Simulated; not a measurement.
## Worked example: C3H8S → C2H4S + CH4

Species: C3H8S (2-propanethiol) `CC(C)S`, singlet; C2H4S `C=CS`, singlet; CH4 (methane) `C`, singlet. 

Shapes, held fixed at every level: PBE0-D4/def2-TZVP. Flexible molecules stand in one conformer, not always the lowest. Programs: an electronic-structure code. Electronic energies: no zero-point or thermal term.

At CCSD(T)/CBS estimate; 1 Eh = 2625.50 kJ/mol:

| species | energy (Eh) |
| --- | --- |
| C3H8S | -516.754828 |
| C2H4S | -476.255414 |
| CH4 | -40.462061 |

Q: Work out ΔE of the reaction at this level.

A: 
1. Products less reactants: (-476.255414) + (-40.462061) − [(-516.754828)] = 0.037353 Eh = +98.1 kJ/mol.

Other levels give +74.4 (HF/def2-TZVPP) to +107.2 kJ/mol (PBE0-D4/def2-TZVPP). No measured value is set beside it here. The CBS estimate extrapolates MP2 from def2-TZVPP and def2-QZVPP and adds CCSD(T) − MP2 in the triple-zeta set, cores frozen. The median of the other levels is +90.0 kJ/mol.

Cost: 17 of the runs behind this (inputs of 5 to 12 atoms) needed 0.25 to 93 s of wall time each (median 1.8 s), on 2 to 4 threads of AMD EPYC 7R13 (where recorded). Some hosts were shared with other jobs. The program was a development build.
